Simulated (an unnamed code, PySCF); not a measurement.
Bulk modulus B0 of rock-salt MgSe at several levels of theory

No measured value is used here.

```csv
level (code),value (GPa),cell (Å³/atom)
LDA (unnamed code),69.1,19.59
PBE (unnamed code),…,20.89
HSE06 (unnamed code),66.3,20.40
Hartree–Fock (unnamed code),63.1,21.63
MP2 (PySCF),73.3 ± 2,19.97
```

Task: Fill in the missing entries.

Result: 
- PBE (unnamed code), value (GPa): 60.6

A ± on a computed value is a rough bar: the spread of its extrapolation, a floor set from checks against published values, or a statistical error. Each level is taken at its own relaxed cell. Cutoffs and k meshes differ between the levels. The unnamed code's density-functional and Hartree–Fock values are scalar-relativistic unless marked +SOC, with PAW data made under PBE.
